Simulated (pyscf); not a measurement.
**Hydrogen abstraction: silylamine (H₂N–SiH₃) + amino radical (NH₂•) → H₂N–SiH₂• + ammonia (NH₃)**

Gas phase, doublet surface, charge 0. Bonds broken: Si2–H5. Bonds formed: H5–N8. Optimised with ωB97X-D3(BJ)/def2-SVP in PySCF.

Transition state (Å):

```xyz
10

N     -1.6274    -0.4308     1.1921
Si    -0.2046     0.3203     0.5484
H     -1.8673    -1.3861     0.9520
H     -2.4530     0.1137     1.4160
H     -0.3268     0.7912    -0.9758
H      0.1251     1.5150     1.3812
H      0.8973    -0.6874     0.5981
N     -0.6413     0.6877    -2.4560
H     -0.0398    -0.1350    -2.6208
H     -1.5660     0.2532    -2.3091
```

One imaginary mode, 880i cm⁻¹; descent along it reached the two sides named.

```tsv
bond	change	reactant side (Å)	saddle	product side
Si2–H5	breaks	1.491	1.600	3.3
H5–N8	forms	3.6	1.517	1.020
```

Electronic energies relative to the separated reactants (kJ/mol):

```json
[
 {"level": "ωB97X-D3(BJ)/def2-TZVP", "barrier": "15.9", "reaction energy": "-75.7", "reverse barrier": "91.6"},
 {"level": "PBE/def2-TZVP", "barrier": "-18.4", "reaction energy": "-102.1", "reverse barrier": "83.7"},
 {"level": "r²SCAN/def2-TZVP", "barrier": "0.9", "reaction energy": "-83.7", "reverse barrier": "84.5"},
 {"level": "B3LYP-D3(BJ)/def2-TZVP", "barrier": "4.0", "reaction energy": "-80.9", "reverse barrier": "84.9"},
 {"level": "PBE0-D3(BJ)/def2-TZVP", "barrier": "1.6", "reaction energy": "-88.7", "reverse barrier": "90.3"},
 {"level": "M06-2X/def2-TZVP", "barrier": "16.9", "reaction energy": "-89.1", "reverse barrier": "106.0"},
 {"level": "ωB97M-D3(BJ)/def2-TZVP", "barrier": "18.2", "reaction energy": "-78.3", "reverse barrier": "96.5"},
 {"level": "HF/def2-TZVP", "barrier": "86.1", "reaction energy": "-25.6", "reverse barrier": "111.8"}
]
```

With ωB97M-D3(BJ)/def2-TZVP energies and thermal terms (ideal gas, 1 atm, RRHO with modes under 100 cm⁻¹ raised to 100, one conformer, R ln 2 for chiral ones without a mode under 150 cm⁻¹), in kJ/mol:

| T (K) | ΔH‡ | ΔG‡ | ΔH | ΔG |
|---|---|---|---|---|
| 298 | 17.7 | 54.5 | -63.8 | -63.3 |
| 600 | 19.6 | 91.2 | -65.0 | -62.4 |
| 900 | 22.5 | 126.4 | -66.4 | -60.8 |
| 1200 | 25.6 | 160.6 | -67.8 | -58.7 |

Only PBE puts the saddle under the separated reactants; the other seven levels put it above them. Semilocal functionals such as PBE typically make barriers to hydrogen abstraction too low, so the negative value is no sign of a barrierless reaction. All levels use the geometries from ωB97X-D3(BJ). This is the saddle that the search found; another between the same sides may lie lower. The angle at the transferred H is 158°.
